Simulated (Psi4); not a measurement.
# C2H7Si (SMILES C[SiH]C): a chain of runs, part 3 of 3

Psi4 1.11. The steps go on from the part before.

## Step 6: The singlet anion: a geometry optimisation at B3LYP/def2-SVPD (density fitting) (run 5)

Input file c2h7si.dat:

```
memory 1600 mb

molecule geom {
  -1 1
  C     -1.077203     0.734215    -0.887354
  Si     0.582181     0.680731     0.027356
  C      0.752408    -0.875082     1.096740
  H     -1.188928    -0.144928    -1.545106
  H     -1.158720     1.634508    -1.513866
  H     -1.923074     0.734643    -0.183358
  H      1.711432     0.750653    -0.957261
  H     -0.037330    -0.924045     1.861610
  H      1.723754    -0.900892     1.612015
  H      0.675765    -1.785070     0.477014
  symmetry c1
}

set basis def2-SVPD
set geom_maxiter 50

e_tot, wfn = optimize("b3lyp", return_wfn=True)
print_variables()
```

On the command line:

```console
$ psi4 c2h7si.dat c2h7si.out -n 1
```

c2h7si.out:

```text
Psi4 1.11 release

gradient() will perform analytic gradient computation.

   => Loading Basis Set <=

    Name: DEF2-SVPD
    Role: ORBITAL
    Keyword: BASIS

         ---------------------------------------------------------
                                   SCF
                              RKS Reference
                        1 Threads,   1525 MiB Core
         ---------------------------------------------------------

  ==> Geometry <==

    Molecular point group: c1
    Full point group: C1

    Geometry (in Angstrom), charge = -1, multiplicity = 1:

       Center              X                  Y                   Z               Mass
    ------------   -----------------  -----------------  -----------------  -----------------
         C           -1.283726806390     0.451074657474    -0.938632696947    12.000000000000
         SI           0.375657193610     0.397590657474    -0.023922696947    27.976926534650
         C            0.545884193610    -1.158222342526     1.045461303053    12.000000000000
[... 6 lines of this table left out ...]
         H            0.469241193610    -2.068210342526     0.425735303053     1.007825032230

  Running in c1 symmetry.

  Rotational constants: A =      0.62630  B =      0.19496  C =      0.16125 [cm^-1]
  Rotational constants: A =  18776.13399  B =   5844.62099  C =   4834.23404 [MHz]
  Nuclear repulsion =  104.460140751182237

  Charge       = -1
  Multiplicity = 1
  Electrons    = 34
  Nalpha       = 17
  Nbeta        = 17

  ==> Algorithm <==

  SCF Algorithm Type is DF.
  DIIS enabled.
  MOM disabled.
  Fractional occupation disabled.
  Guess Type is SAD.
  Energy threshold   = 1.00e-08
  Density threshold  = 1.00e-08
  Integral threshold = 1.00e-12

  ==> Primary Basis <==

  Basis Set: DEF2-SVPD
    Blend: DEF2-SVPD
    Number of shells: 54
    Number of basis functions: 120
    Number of Cartesian functions: 126
    Spherical Harmonics?: true
    Max angular momentum: 2

  ==> DFT Potential <==

   => LibXC <=

    Version 7.1.2

   => Composite Functional: B3LYP <=

    B3LYP Hyb-GGA Exchange-Correlation Functional

    Deriv               =              1
    GGA                 =           TRUE
    Meta                =          FALSE

    Exchange Hybrid     =           TRUE
    MP2 Hybrid          =          FALSE

   => Exchange Functionals <=

    0.0800   Slater exchange
    0.7200         Becke 88

   => Exact (HF) Exchange <=

    0.2000               HF

   => Correlation Functionals <=

    0.1900   Vosko, Wilk & Nusair (VWN5_RPA)
    0.8100   Lee, Yang & Parr

   => LibXC Density Thresholds  <==

    XC_HYB_GGA_XC_B3LYP:  1.00E-15

   => Molecular Quadrature <=

    Radial Scheme          =       TREUTLER
    Pruning Scheme         =           NONE
    Nuclear Scheme         =       TREUTLER

    Blocking Scheme        =         OCTREE
    BS radius alpha        =              1
    Pruning alpha          =              1
    Radial Points          =             75
    Spherical Points       =            302
    Total Points           =         217054
    Total Blocks           =           1631
    Max Points             =            256
    Max Functions          =            120
    Weights Tolerance      =       1.00E-15

   => Loading Basis Set <=

    Name: (DEF2-SVPD AUX)
    Role: JKFIT
    Keyword: DF_BASIS_SCF

  ==> Integral Setup <==

  DFHelper Memory: AOs need 0.047 GiB; user supplied 0.460 GiB.
  SCF_SUBTYPE=INCORE selected. In-core MEM_DF algorithm will be used.
  Using in-core AOs.

  ==> MemDFJK: Density-Fitted J/K Matrices <==

    J tasked:                   Yes
    K tasked:                   Yes
    wK tasked:                   No
    Memory [MiB]:               471
    Algorithm:                 Core
    Schwarz Cutoff:           1E-12
    Mask sparsity (%):       0.2500
    Fitting Condition:        1E-10

   => Auxiliary Basis Set <=

  Basis Set: (DEF2-SVPD AUX)
    Blend: DEF2-UNIVERSAL-JKFIT
    Number of shells: 130
    Number of basis functions: 404
    Number of Cartesian functions: 473
    Spherical Harmonics?: true
    Max angular momentum: 4

  Cached 100.0% of DFT collocation blocks in 0.657 [GiB].

  Minimum eigenvalue in the overlap matrix is 4.6735748910E-04.
  Reciprocal condition number of the overlap matrix is 5.2334482155E-05.
    Using symmetric orthogonalization.

  ==> Pre-Iterations <==

  SCF Guess: Superposition of Atomic Densities via on-the-fly atomic UHF (no occupation information).

   -------------------------
    Irrep   Nso     Nmo
   -------------------------
     A        120     120
   -------------------------
    Total     120     120
   -------------------------

  ==> Iterations <==

                           Total Energy        Delta E     RMS |[F,P]|

[... 4 lines left out ...]
   @DF-RKS iter   4:  -369.76223764932155   -1.01000e-02   6.43018e-04 DIIS/ADIIS
[... 4 lines left out ...]
   @DF-RKS iter   9:  -369.76640952697471   -7.06416e-09   2.05238e-07 DIIS
[... 31 lines left out ...]
    Final Occupation by Irrep:
[... 12 lines left out ...]
    DFT Exchange-Correlation Energy =     -27.8853349549377825
[... 18 lines left out ...]
 Dipole Y            :          1.2009942           -2.4447960           -1.2438017
[... 129 lines left out ...]
	   Step    Total Energy     Delta E     Max Force     RMS Force      Max Disp      RMS Disp   ~
[... 142 lines left out ...]
   @DF-RKS iter   1:  -369.77950190456238   -4.31814e-02   6.63912e-04 DIIS/ADIIS
[... 4 lines left out ...]
   @DF-RKS iter   6:  -369.78464042404158   -6.66962e-08   1.09687e-06 DIIS
[... 10 lines left out ...]
    Final Occupation by Irrep:
[... 12 lines left out ...]
    DFT Exchange-Correlation Energy =     -27.8723298463902047
[... 18 lines left out ...]
 Dipole Y            :          1.9446638           -3.0093957           -1.0647319
[... 98 lines left out ...]
	   Step    Total Energy     Delta E     Max Force     RMS Force      Max Disp      RMS Disp
[... 111 lines left out ...]
   @DF-RKS iter   1:  -369.78376359374300   -5.09438e-02   7.32722e-04 DIIS/ADIIS
[... 4 lines left out ...]
   @DF-RKS iter   6:  -369.78980394715086   -8.06281e-08   1.05760e-06 DIIS
[... 10 lines left out ...]
    Final Occupation by Irrep:
[... 12 lines left out ...]
    DFT Exchange-Correlation Energy =     -27.8593690489181114
[... 18 lines left out ...]
 Dipole Y            :          2.8544569           -3.6957748           -0.8413179
[... 98 lines left out ...]
	   Step    Total Energy     Delta E     Max Force     RMS Force      Max Disp      RMS Disp
[... 105 lines left out ...]
   @DF-RKS iter   1:  -369.79028773902166   -1.94657e-03   8.58305e-05 DIIS
[... 4 lines left out ...]
   @DF-RKS iter   6:  -369.79036968531926   -5.21237e-09   1.02294e-07 DIIS
[... 15 lines left out ...]
  @DF-RKS Final Energy:  -369.79036968544710
[... 7 lines left out ...]
    Empirical Dispersion Energy =           0.0000000000000000
[... 18 lines left out ...]
 Dipole Z            :          1.0374684           -1.1928416           -0.1553732
[... 99 lines left out ...]
	  Convergence Criteria     1.00e-06 *    3.00e-04 *             o    1.20e-03 *             o
[... 110 lines left out ...]
   @DF-RKS iter   2:  -369.79029088724013    6.27122e-05   1.61905e-04 DIIS/ADIIS
[... 4 lines left out ...]
   @DF-RKS iter   7:  -369.79052444807189   -6.82803e-10   5.79122e-08 DIIS
[... 18 lines left out ...]
    Nuclear Repulsion Energy =            102.3356020263680932
[... 4 lines left out ...]
    VV10 Nonlocal Energy =                  0.0000000000000000
[... 60 lines left out ...]
    Weights Tolerance      =       1.00E-15
[... 126 lines left out ...]
    Weights Tolerance      =       1.00E-15
[... 41 lines left out ...]
   @DF-RKS iter   3:  -369.79061884612054   -1.19723e-04   8.34231e-06 DIIS
[... 4 lines left out ...]
   @DF-RKS iter   8:  -369.79061966415787   -2.04068e-11   3.11012e-09 DIIS
[... 18 lines left out ...]
    One-Electron Energy =                -717.6244339871243483
[... 4 lines left out ...]
    Total Energy =                       -369.7906196641578731
[... 107 lines left out ...]
	                                 ==> Convergence Check <==
[... 98 lines left out ...]
                           Total Energy        Delta E     RMS |[F,P]|
[... 5 lines left out ...]
   @DF-RKS iter   4:  -369.79069650136205   -3.65172e-07   2.21643e-06 DIIS
[... 4 lines left out ...]
  Energy and wave function converged.
[... 18 lines left out ...]
    Two-Electron Energy =                 273.4645590329775473
[... 18 lines left out ...]
 Dipole X            :          1.1537642           -1.7793217           -0.6255575
[... 94 lines left out ...]
	Measures of convergence in internal coordinates in au.
[... 98 lines left out ...]
   @DF-RKS iter   0:  -369.79131973587602   -3.69791e+02   3.82806e-05
[... 4 lines left out ...]
   @DF-RKS iter   5:  -369.79070152750501   -1.74930e-09   7.03108e-08 DIIS
[... 36 lines left out ...]
  @DF-RKS Final Energy:  -369.79070152756714
[... 7 lines left out ...]
    Empirical Dispersion Energy =           0.0000000000000000
[... 18 lines left out ...]
 Dipole Z            :          1.1599260           -1.3013948           -0.1414688
[... 4 lines left out ...]
	total time  =          6 seconds =       0.10 minutes

         ------------------------------------------------------------
                                   SCF GRAD
         ------------------------------------------------------------

  ==> Geometry <==

    Molecular point group: c1
    Full point group: C1

    Geometry (in Angstrom), charge = -1, multiplicity = 1:

       Center              X                  Y                   Z               Mass
    ------------   -----------------  -----------------  -----------------  -----------------
         C           -1.254001613654     0.282162522407    -0.980789637828    12.000000000000
         SI           0.398186988446     0.554082817183     0.082234408818    27.976926534650
         C            0.485707214946    -1.248066038466     0.905816611563    12.000000000000
[... 6 lines of this table left out ...]
         H            0.303697219481    -2.074092977035     0.189304285200     1.007825032230

  Nuclear repulsion =  102.331878663392629

   => Molecular Quadrature <=

    Radial Scheme          =       TREUTLER
    Pruning Scheme         =           NONE
    Nuclear Scheme         =       TREUTLER

    Blocking Scheme        =         OCTREE
    BS radius alpha        =              1
    Pruning alpha          =              1
    Radial Points          =             75
    Spherical Points       =            302
    Total Points           =         216907
    Total Blocks           =           1632
    Max Points             =            256
    Max Functions          =            120
    Weights Tolerance      =       1.00E-15

  -Total Gradient:
     Atom            X                  Y                   Z
    ------   -----------------  -----------------  -----------------
       1       -0.000008995158    -0.000072739098    -0.000047488125
       2        0.000040786211     0.000102885643     0.000045838208
       3       -0.000011350951    -0.000070644461    -0.000050069309
[... 6 lines of this table left out ...]
      10        0.000004227862    -0.000002157479     0.000025049287

	total time  =          1 seconds =       0.02 minutes

    			-----------------------------------------

    			 OPTKING 3.0: for geometry optimizations

    			        with contributions from

    			-----------------------------------------

	                            ===> Fragment 1 <==

	 Z (Atomic Numbers)          Masses                          Geom
	       6.000000            12.000000         -2.36971961  0.53320989 -1.85342380
	      14.000000            27.976927          0.75246435  1.04706478  0.15540051
	       6.000000            12.000000          0.91785361 -2.35850300  1.71174532
[... 6 lines of this table left out ...]
	       1.000000             1.007825          0.57390457 -3.91946769  0.35773325

	 - Coordinate -           - BOHR/RAD -       - ANG/DEG -
	 R(1,2)           =         3.747993           1.983353
	 R(1,4)           =         2.094817           1.108530
	 R(1,5)           =         2.088227           1.105042
[... 32 lines of this table left out ...]
	 D(7,2,3,10)      =        -0.896887         -51.387865

	        --- Internal Coordinate Step in ANG or DEG, aJ/ANG or AJ/DEG ---
	-------------------------------------------------------------------------------
	           Coordinate      Previous         Force          Change          New
	           ----------      --------        ------          ------        ------
	               R(1,2)       1.98335       -0.00044       -0.00017       1.98318
	               R(1,4)       1.10853        0.00011        0.00003       1.10856
	               R(1,5)       1.10504       -0.00000       -0.00001       1.10503
[... 32 lines of this table left out ...]
	          D(7,2,3,10)     -51.38786       -0.00000       -0.00882     -51.39669
	-------------------------------------------------------------------------------

	                                 ==> Convergence Check <==

	Measures of convergence in internal coordinates in au.

	Criteria marked as inactive (o), active & met (*), and active & unmet ( ).

	----------------------------------------------------------------------------------------------
	   Step    Total Energy     Delta E     Max Force     RMS Force      Max Disp      RMS Disp
	----------------------------------------------------------------------------------------------
	  Convergence Criteria     1.00e-06 *    3.00e-04 *             o    1.20e-03 *             o
	----------------------------------------------------------------------------------------------
	     8    -369.79070153   -4.97e-06      5.38e-05 *    2.18e-05 o    5.78e-04 *    2.52e-04 o  ~
	----------------------------------------------------------------------------------------------

Next Geometry in Ang
	Fragment 1 (Ang)

	    C  -1.2538506352   0.2821408309  -0.9805346017
	   Si   0.3983581475   0.5541292270   0.0821142128
	    C   0.4855552620  -1.2478213120   0.9057433271
[... 6 lines of this table left out ...]
	    H   0.3032839362  -2.0734571291   0.1888019030

    Final optimized geometry and variables:
    Molecular point group: c1
    Full point group: C1

    Geometry (in Angstrom), charge = -1, multiplicity = 1:

    C           -1.254001613654     0.282162522407    -0.980789637828
    SI           0.398186988446     0.554082817183     0.082234408818
    C            0.485707214946    -1.248066038466     0.905816611563
[... 6 lines of this table left out ...]
    H            0.303697219481    -2.074092977035     0.189304285200

  Variable Map:
  ----------------------------------------------------------------------------
  "CURRENT ENERGY"              =>    -369.790701527567
  "CURRENT REFERENCE ENERGY"    =>    -369.790701527567
  "DD SOLVATION ENERGY"         =>       0.000000000000
  "DFT FUNCTIONAL TOTAL ENERGY" =>    -369.790701527567
  "DFT TOTAL ENERGY"            =>    -369.790701527567
  "DFT VV10 ENERGY"             =>       0.000000000000
  "DFT XC ENERGY"               =>     -27.852572891289
  "GRID ELECTRONS ALPHA"        =>      16.999973140277
  "GRID ELECTRONS BETA"         =>      16.999973140277
  "GRID ELECTRONS TOTAL"        =>      33.999946280554
  "NUCLEAR REPULSION ENERGY"    =>     102.331878663393
  "ONE-ELECTRON ENERGY"         =>    -717.746102492143
  "OPTIMIZATION ITERATIONS"     =>       8.000000000000
  "PCM POLARIZATION ENERGY"     =>       0.000000000000
  "PE ENERGY"                   =>       0.000000000000
  "SCF ITERATION ENERGY"        =>    -369.790701527567
  "SCF ITERATIONS"              =>       7.000000000000
  "SCF TOTAL ENERGY"            =>    -369.790701527567
  "TWO-ELECTRON ENERGY"         =>     273.476095192472
  "XC GRID RADIAL POINTS"       =>      75.000000000000
  "XC GRID SPHERICAL POINTS"    =>     302.000000000000
  "XC GRID TOTAL POINTS"        =>  216907.000000000000

  Array Variable Map:
  ----------------------------------------------------------------------------
  "CURRENT DIPOLE"              =>      -0.627020743447 ... -0.141468809989 1 by 3
  "CURRENT GRADIENT"            =>      -0.000008995158 ... 0.000025049287 10 by 3
  "DFT TOTAL GRADIENT"          =>      -0.000008995158 ... 0.000025049287 10 by 3
  "SCF DIPOLE"                  =>      -0.627020743447 ... -0.141468809989 1 by 3
  "SCF TOTAL ENERGIES"          =>    -369.791319735876 ... -369.790701527567 1 by 8
  "SCF TOTAL GRADIENT"          =>      -0.000008995158 ... 0.000025049287 10 by 3

    Psi4 run time: 0:01:09.81

[set-up sections that repeat, and orbital energies of the middle runs, are left out above]
```

Standard output:

```text
Optimizer: Optimization complete!
```

Run time: 71 s. Hardware: 1 thread of Intel Xeon 6975P-C (Granite Rapids), shared host; peak memory 1 GiB.

The path in brief:

| step | energy from the first frame kept (eV) | largest force (eV/Å) |
| --- | --- | --- |
| 0 | 0.0000 | 3.7864 |
| 1 | -0.4961 | 1.9098 |
| 2 | -0.6366 | 0.3522 |
| 3 | -0.6520 | 0.2930 |
| 4 | -0.6562 | 0.2931 |
| 5 | -0.6588 | 0.1639 |
| 6 | -0.6609 | 0.0533 |
| 7 | -0.6610 | 0.0062 |

After the run. Bond lengths: C1–Si2 1.983 Å, Si2–C3 1.983 Å, C1–H4 1.109 Å, C1–H5 1.105 Å, C1–H6 1.106 Å, Si2–H7 1.555 Å, C3–H8 1.106 Å, C3–H9 1.105 Å, C3–H10 1.109 Å. Some angles: C1–Si2–C3 97.7°, C1–Si2–H7 95.7°, C3–Si2–H7 95.7°, Si2–C1–H4 113.7°, Si2–C1–H5 110.8°, Si2–C1–H6 110.7°, Si2–C3–H8 110.7°, Si2–C3–H9 110.8°, Si2–C3–H10 113.7°, H4–C1–H5 107.5°.

## Step 7: What came out

This closing draws on all 3 parts.

```
                                                                   quantity          value
                           run 1, UB3LYP/def2-SVPD: total energy at the end  -369.75974 Eh
                                     run 1, UB3LYP/def2-SVPD: dipole moment         0.82 D
                run 1, UB3LYP/def2-SVPD: HOMO energy (highest over α and β)       -5.29 eV
                 run 1, UB3LYP/def2-SVPD: LUMO energy (lowest over α and β)       -2.19 eV
                                              run 1, UB3LYP/def2-SVPD: ⟨S²⟩          0.751
                                        singlet cation, run 2: total energy  -369.47581 Eh
                                         singlet cation, run 2: HOMO energy      -14.72 eV
                                         singlet cation, run 2: LUMO energy      -10.00 eV
                                       singlet cation, run 2: HOMO–LUMO gap        4.73 eV
                             singlet cation, run 3: total energy at the end  -369.50987 Eh
                                         singlet cation, run 3: HOMO energy      -15.11 eV
                                         singlet cation, run 3: LUMO energy       -8.50 eV
                                       singlet cation, run 3: HOMO–LUMO gap        6.61 eV
                                         singlet anion, run 4: total energy  -369.76641 Eh
                                          singlet anion, run 4: HOMO energy        1.82 eV
                                          singlet anion, run 4: LUMO energy        4.38 eV
singlet anion, run 4: HOMO–LUMO gap (to an unbound level, set by the basis)        2.56 eV
                              singlet anion, run 5: total energy at the end  -369.79070 Eh
                                          singlet anion, run 5: HOMO energy        0.63 eV
                                          singlet anion, run 5: LUMO energy        4.48 eV
singlet anion, run 5: HOMO–LUMO gap (to an unbound level, set by the basis)        3.85 eV
     adiabatic electron affinity (to the singlet anion, no zero-point term)       0.842 eV
    adiabatic ionisation energy (to the singlet cation, no zero-point term)       6.799 eV
```

**Reading.** The adiabatic electron affinity (to the singlet anion, no zero-point term) is 0.84 eV (81.3 kJ/mol). The adiabatic ionisation energy (to the singlet cation, no zero-point term) is 6.80 eV (157 kcal/mol). The optimisation (run 1, UB3LYP/def2-SVPD) took 4 steps and changed the energy by -0.014 eV. The optimisation (singlet cation, run 3) took 15 steps and changed the energy by -0.927 eV. The HOMO (singlet anion, run 4) lies at positive energy, 1.82 eV; only total energies tell whether the electron is bound. The optimisation (singlet anion, run 5) took 8 steps and changed the energy by -0.661 eV.
